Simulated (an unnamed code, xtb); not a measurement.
**Relative energy of two isomers of C5H10N+**

Structure I: `C1=CC[NH2+]CC1`, a singlet. Structure II: `C=C/[N+](C)=C/C`, a singlet. Both are isolated ions in the gas phase, relaxed with B3LYP/def2-SVP; the shapes shown needn't be the lowest conformers.

I (Å):

```yaml
atoms:
  - { symbol: C, position_ang: [-2.0840, -2.4513, -0.0032] }
  - { symbol: C, position_ang: [-1.8728, -2.2994, -1.3159] }
  - { symbol: C, position_ang: [-1.1394, -1.1287, -1.9057] }
  - { symbol: C, position_ang: [-0.5640, -0.5043, 0.4679] }
  - { symbol: C, position_ang: [-1.5864, -1.4813, 1.0366] }
  - { symbol: N, position_ang: [-1.0307, -0.0146, -0.8890] }
  - { symbol: H, position_ang: [-2.6541, -3.3140, 0.3523] }
  - { symbol: H, position_ang: [-2.2392, -3.0378, -2.0340] }
  - { symbol: H, position_ang: [-0.1123, -1.3833, -2.2164] }
  - { symbol: H, position_ang: [-1.6579, -0.7166, -2.7853] }
  - { symbol: H, position_ang: [-1.9538, 0.4303, -0.7833] }
  - { symbol: H, position_ang: [-0.3999, 0.7183, -1.2385] }
  - { symbol: H, position_ang: [0.4101, -0.9846, 0.2955] }
  - { symbol: H, position_ang: [-0.4144, 0.3778, 1.1056] }
  - { symbol: H, position_ang: [-1.1108, -2.0257, 1.8691] }
  - { symbol: H, position_ang: [-2.4360, -0.9416, 1.4951] }
```

II (Å):

```yaml
atoms:
  - { symbol: C, position_ang: [1.9046, -3.1376, -1.7888] }
  - { symbol: C, position_ang: [0.7092, -2.8293, -1.2835] }
  - { symbol: C, position_ang: [1.5423, -0.7260, -0.2462] }
  - { symbol: C, position_ang: [-0.7855, -1.4683, -0.0692] }
  - { symbol: C, position_ang: [-1.3183, -0.3551, 0.7381] }
  - { symbol: N, position_ang: [0.4264, -1.6558, -0.5048] }
  - { symbol: H, position_ang: [2.8044, -2.5328, -1.6677] }
  - { symbol: H, position_ang: [2.0024, -4.0589, -2.3669] }
  - { symbol: H, position_ang: [-0.1652, -3.4663, -1.4314] }
  - { symbol: H, position_ang: [1.9289, -0.3607, -1.2072] }
  - { symbol: H, position_ang: [1.2062, 0.1198, 0.3569] }
  - { symbol: H, position_ang: [2.3351, -1.2654, 0.2892] }
  - { symbol: H, position_ang: [-1.4978, -2.2544, -0.3496] }
  - { symbol: H, position_ang: [-2.1603, 0.0999, 0.1847] }
  - { symbol: H, position_ang: [-1.7702, -0.7777, 1.6542] }
  - { symbol: H, position_ang: [-0.6010, 0.4247, 1.0131] }
```

**Question.** Which of the two would you expect CCSD(T)/def2-SVP + ΔMP2/def2-TZVPP electronic energies to favour?

**Answer.** Structure I; the calculation gives E(II) − E(I) = +15.4 kcal/mol.

The same difference at several levels:

```json
{"level": "GFN2-xTB", "geometry": "GFN2-xTB", "E(II) − E(I) (kcal/mol)": "+6.8", "departure from the last row (kcal/mol)": "−8.7", "job, with rough time for the two": "optimisation"}
{"level": "HF/STO-3G", "geometry": "GFN2-xTB", "E(II) − E(I) (kcal/mol)": "+38.5", "departure from the last row (kcal/mol)": "+23.1", "job, with rough time for the two": "single point, 0.3 s"}
{"level": "r2SCAN-D4/def2-SVP", "geometry": "GFN2-xTB", "E(II) − E(I) (kcal/mol)": "+15.0", "departure from the last row (kcal/mol)": "−0.4", "job, with rough time for the two": "single point, 3.3 s"}
{"level": "B3LYP/def2-SVP", "geometry": "B3LYP/def2-SVP", "E(II) − E(I) (kcal/mol)": "+11.7", "departure from the last row (kcal/mol)": "−3.7", "job, with rough time for the two": "optimisation, 77 s"}
{"level": "HF/def2-SVP", "geometry": "B3LYP/def2-SVP", "E(II) − E(I) (kcal/mol)": "+14.9", "departure from the last row (kcal/mol)": "−0.5", "job, with rough time for the two": "part of the CCSD(T) run"}
{"level": "MP2/def2-SVP", "geometry": "B3LYP/def2-SVP", "E(II) − E(I) (kcal/mol)": "+18.3", "departure from the last row (kcal/mol)": "+2.9", "job, with rough time for the two": "part of the CCSD(T) run"}
{"level": "CCSD(T)/def2-SVP", "geometry": "B3LYP/def2-SVP", "E(II) − E(I) (kcal/mol)": "+15.8", "departure from the last row (kcal/mol)": "+0.4", "job, with rough time for the two": "single point"}
{"level": "CCSD(T)/def2-SVP + ΔMP2/def2-TZVPP", "geometry": "B3LYP/def2-SVP", "E(II) − E(I) (kcal/mol)": "+15.4", "departure from the last row (kcal/mol)": "", "job, with rough time for the two": "single point, 54 s"}
```

As drawn, II has 1 C=N, 2 C–H in place of 2 C–C, 2 N–H. Structure I has a 6-membered ring, II no ring.

None of the levels shown reverses the order. The largest departure from CCSD(T)/def2-SVP + ΔMP2/def2-TZVPP is that of HF/STO-3G, 23.1 kcal/mol. The last row adds to CCSD(T) the change of the MP2 difference between the two basis sets, here −0.4 kcal/mol.

With thermal terms from frequencies at re-optimised GFN2-xTB minima (ideal gas, soft modes damped towards free rotors, one conformer each, 298.15 K, 1 atm): on the last row, ΔE + ΔZPE = +11.4, ΔH = +12.8, ΔG = +9.6 kcal/mol.

The correlated steps freeze 6 core orbitals. Programs: unnamed code, xtb 6.7.1; the last row on 4 threads of Arm Neoverse V1 on a shared host.
